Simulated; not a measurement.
Input file for the program: R-PBE0/def2-TZVPPD on Cl2H2 (a complex), monomers drawn apart or pushed together. Files ending in .json are basis or fitting sets from the Basis Set Exchange.

Input:
```yaml
crystal:
  periodic: [false, false, false]
  atoms:
    - {symbol: Cl, position_ang: [0.16152269, 0.47010764, 0.07032463]}
    - {symbol: H, position_ang: [-0.60971618, -0.44580183, -0.39279105]}
    - {symbol: Cl, position_ang: [-0.77457957, -1.12687659, 3.75246542]}
    - {symbol: H, position_ang: [-0.35503729, -0.48146270, 2.71954594]}
basis:
  gaussian:
    orbitals: def2-TZVPPD.json
hamiltonian:
  xc: {name: PBE0}
scf: {lower_state_search: off}
```

Output:

```
WARN dft: RAYON_NUM_THREADS=1 ignored (pool sized by the plan → 1); use --threads N
Functional definition: PBE0
these checks for a lower state are left out or cut short: stability, starts, cluster_reference, orbital_swaps, neighbouring_geometries, increment
integrals: 0.05 GiB planned
786 factors; their error is unknown
mean field: 0.41 GiB planned
mean field evaluation 1: about -25070.3454 eV, gradient 1.3e1 eV
mean field evaluation 2: about -25070.4883 eV, gradient 1.2e1 eV
mean field evaluation 4: about -25070.7523 eV, gradient 4.2e-1 eV
mean field evaluation 8: about -25070.8228 eV, gradient 6.4e-3 eV
mean field -25070.82284989 eV, -921.3357461193 hartree, gradient 5.0e-6 eV, S^2 0.000000; 0 other end points of the search recorded, 0 dependent functions left out
reference -25070.82290087 eV, -921.3357479929 hartree; 18, 18 occupied and 118, 118 virtual orbitals, 786 factors
Total energy: -25070.82290087 eV, -921.3357479929 hartree
Checks for a lower state left out: stability, starts, cluster_reference, orbital_swaps, neighbouring_geometries, increment
```

The run converged.

Cost: around 1.4 core-seconds (rough).
